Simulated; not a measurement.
Species: sum formula Si2NH7, net charge 0, singlet state. SMILES: [SiH3]N[SiH3]
Geometry from a B3LYP-D3(BJ)/def2-TZVP optimisation:
```
N
H 1 1.0119
Si 1 1.7300 2 115.20
Si 1 1.7300 2 115.20 3 -175.84
H 3 1.4786 1 107.45 2 171.58
H 4 1.4786 1 107.45 2 -171.58
H 3 1.4834 5 110.01 1 120.46
H 4 1.4834 6 110.01 1 -120.46
H 3 1.4851 5 108.83 7 117.17
H 4 1.4851 6 108.83 8 -117.17
```
Charge 0, spin multiplicity 1.


Quantity: enthalpy of formation at 298 K (from the atomisation energy, B3LYP-D3(BJ)/def2-TZVP harmonic zero-point and thermal terms from the program, and the atoms' enthalpies of formation in the G2/97 table, which holds older values for B and Si; no spin-orbit terms, and no core term in the frozen-core levels), in eV. Valence correlation only, unless marked. UHF or UKS for open shells. Spin-orbit coupling is left out. Non-relativistic. The coupled-cluster limit lacks core correlation, which all-electron functionals hold. CBS(X,Y): correlation extrapolated as X^-3; Hartree-Fock from the larger set.

| level | program | enthalpy of formation at 298 K (eV) |
|---|---|---|
| wB97X/def2-TZVPD | unnamed code | -0.77 |
| B2GP-PLYP/def2-TZVPD | unnamed code | -0.16 |
| MP2/aug-cc-pV(D+d)Z | unnamed code | 1.79 |
| RI-MP2/cc-pV(Q+d)Z | unnamed code | -0.33 |
| CCSD(T)/cc-pV(D+d)Z | unnamed code | 2.07 |
| CCSD(T)/cc-pVTZ | unnamed code | 0.32 |
| CCSD(T)/CBS(cc-pV(T+d)Z,cc-pV(Q+d)Z) | unnamed code | -0.86 |
